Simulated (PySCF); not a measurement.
```xyz
10

C      1.6250    -0.1134     0.3691
C      0.3500    -0.0244     0.0795
C     -0.7972     0.8212    -0.2294
C     -0.9191    -0.7014    -0.1605
H      2.0980    -1.0731     0.5349
H      2.2455     0.7700     0.4517
H     -1.2470     1.3988     0.5685
H     -0.8519     1.2869    -1.2055
H     -1.0541    -1.2382    -1.0912
H     -1.4492    -1.1263     0.6828
```

Charge 0, multiplicity 1.

### Question
Give the Mulliken and meta-Löwdin atomic charges from PySCF with CAM-B3LYP-D3(BJ)/def2-TZVP.

### Answer

```
atom  Mulliken (e)  meta-Löwdin (e)
----  ------------  ---------------
C1           -0.31            -0.28
C2            0.00             0.03
C3           -0.20            -0.25
C4           -0.20            -0.25
H5            0.12             0.12
H6            0.12             0.12
H7            0.12             0.13
H8            0.12             0.13
H9            0.12             0.13
H10           0.12             0.13
```
